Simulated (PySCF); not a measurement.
Vinyl formate, C₃H₄O₂.
Z-matrix (Å and degrees, PBE0-D3(BJ)/def2-TZVP geometry), rows numbered from 1:
```
C 
C   1  1.3196
O   2  1.3764  1  119.97
C   3  1.3454  2  117.85  1  -179.35
O   4  1.1921  3  126.22  2     0.14
H   1  1.0825  2  121.69  3    -0.01
H   1  1.0808  2  119.46  3   179.97
H   2  1.0821  1  125.36  3  -179.94
H   4  1.0979  3  108.43  2  -179.88
```

Theory: PySCF, PBE0-D3(BJ)/def2-TZVP geometry optimisation, gas phase.

Take the most abundant isotopes and a rigid rotor. The values belong to one conformer with, in the numbering `[CH2:1]=[CH:2][O:3][CH:4]=[O:5]`, C1–C2–O3–C4 -179°, C2–O3–C4–O5 0°.

Problem. What are A, B and C (GHz)?

Solution. Ia = 24.17, Ib = 157.90, Ic = 182.06 u·Å²; 505379 MHz·u·Å²/I gives 20911, 3201 and 2776 MHz, that is A = 20.911, B = 3.2007, C = 2.7759 GHz.

Problem. What kind of rotor is it?

Solution. A near-prolate asymmetric top. Ray's parameter κ = (2B − A − C)/(A − C) = -0.953; −1 is the prolate and +1 the oblate limit.

Problem. What does the inertial defect say?

Solution. Planar: Δ = Ic − Ia − Ib = 0.00 u·Å². For a rigid frame Δ = −2 Σ m c², so it vanishes when all atoms lie in the ab plane; here none is more than 0.02 Å from it.

Problem. Give the coordinates in the principal-axis frame, origin at the centre of mass.

Solution. The sense of each axis is arbitrary; atoms in the order of the calculation.
| atom | mass (u) | a (Å) | b (Å) | c (Å) |
| --- | --- | --- | --- | --- |
| C1 | 12.000 | -2.234 | -0.155 | -0.004 |
| C2 | 12.000 | -0.931 | -0.364 | 0.006 |
| O3 | 15.995 | -0.063 | 0.704 | 0.002 |
| C4 | 12.000 | 1.257 | 0.441 | -0.001 |
| O5 | 15.995 | 1.760 | -0.639 | -0.003 |
| H6 | 1.008 | -2.649 | 0.844 | -0.015 |
| H7 | 1.008 | -2.908 | -1.000 | -0.002 |
| H8 | 1.008 | -0.453 | -1.335 | 0.016 |
| H9 | 1.008 | 1.800 | 1.395 | -0.001 |

Problem. Where do the levels up to J = 4 lie, in cm⁻¹?

Solution. Above 0(0,0):
J = 1: 1(0,1) 0.1994, 1(1,1) 0.7901, 1(1,0) 0.8043
J = 2: 2(0,2) 0.5978, 2(1,2) 1.1747, 2(1,1) 1.2172, 2(2,1) 2.9895, 2(2,0) 2.9897
J = 3: 3(0,3) 1.1949, 3(1,3) 1.7513, 3(1,2) 1.8363, 3(2,2) 3.5875, 3(2,1) 3.5888, 3(3,1) 6.5769, 3(3,0) 6.5769
J = 4: 4(0,4) 1.9898, 4(1,4) 2.5199, 4(1,3) 2.6616, 4(2,3) 4.3848, 4(2,2) 4.3885, 4(3,2) 7.3748, 4(3,1) 7.3749, 4(4,1) 11.5593, 4(4,0) 11.5593
Those of J = 1 are B + C, A + C and A + B.

Problem. Which lines would a microwave search look for?

Solution. The dipole components are |μa| = 1.21 D, |μb| = 1.08 D, |μc| = 0.00 D; the mirror of this Cs structure is the ab plane, so μc vanishes by symmetry (the 0.01 D computed is a residue) and there are no c-type lines. Intensities carry the squares of the components, which stand as 1.00 : 0.80 (a : b). Some lines, for components of 0.1 D or more:

```json
{"type": "a", "branch": "R", "J(Ka,Kc)": "1(0,1) ← 0(0,0)", "MHz": "5977", "lower level (cm⁻¹)": "0.000"}
{"type": "a", "branch": "R", "J(Ka,Kc)": "2(1,2) ← 1(1,1)", "MHz": "11528", "lower level (cm⁻¹)": "0.790"}
{"type": "a", "branch": "R", "J(Ka,Kc)": "3(1,3) ← 2(1,2)", "MHz": "17288", "lower level (cm⁻¹)": "1.175"}
{"type": "a", "branch": "R", "J(Ka,Kc)": "3(0,3) ← 2(0,2)", "MHz": "17899", "lower level (cm⁻¹)": "0.598"}
{"type": "a", "branch": "R", "J(Ka,Kc)": "3(2,1) ← 2(2,0)", "MHz": "17960", "lower level (cm⁻¹)": "2.990"}
{"type": "b", "branch": "Q", "J(Ka,Kc)": "1(1,0) ← 1(0,1)", "MHz": "18135", "lower level (cm⁻¹)": "0.199"}
{"type": "a", "branch": "R", "J(Ka,Kc)": "3(1,2) ← 2(1,1)", "MHz": "18562", "lower level (cm⁻¹)": "1.217"}
{"type": "b", "branch": "Q", "J(Ka,Kc)": "3(1,2) ← 3(0,3)", "MHz": "19230", "lower level (cm⁻¹)": "1.195"}
{"type": "b", "branch": "R", "J(Ka,Kc)": "1(1,1) ← 0(0,0)", "MHz": "23687", "lower level (cm⁻¹)": "0.000"}
{"type": "b", "branch": "Q", "J(Ka,Kc)": "3(2,1) ← 3(1,2)", "MHz": "52537", "lower level (cm⁻¹)": "1.836"}
{"type": "b", "branch": "Q", "J(Ka,Kc)": "2(2,0) ← 2(1,1)", "MHz": "53139", "lower level (cm⁻¹)": "1.217"}
{"type": "b", "branch": "Q", "J(Ka,Kc)": "3(2,2) ← 3(1,3)", "MHz": "55048", "lower level (cm⁻¹)": "1.751"}
{"type": "b", "branch": "R", "J(Ka,Kc)": "3(2,1) ← 2(1,2)", "MHz": "72374", "lower level (cm⁻¹)": "1.175"}
{"type": "b", "branch": "Q", "J(Ka,Kc)": "3(3,1) ← 3(2,2)", "MHz": "89620", "lower level (cm⁻¹)": "3.588"}
{"type": "b", "branch": "R", "J(Ka,Kc)": "3(3,1) ← 2(2,0)", "MHz": "107542", "lower level (cm⁻¹)": "2.990"}
{"type": "b", "branch": "R", "J(Ka,Kc)": "3(3,0) ← 2(2,1)", "MHz": "107550", "lower level (cm⁻¹)": "2.989"}
```

No PBE0-D3(BJ)/def2-TZVP frequencies stand behind this structure, so it isn't proved a minimum. No vibrational averaging or centrifugal distortion is included, and the geometry carries the error of its method.

Hardware: one thread, Intel Xeon 6975P-C (x86_64), no GPU, shared host with 192 logical CPUs at a one-minute load of 40. Cost: 54 s wall, 0.73 GiB resident at most. That covers the optimisation of the geometry.
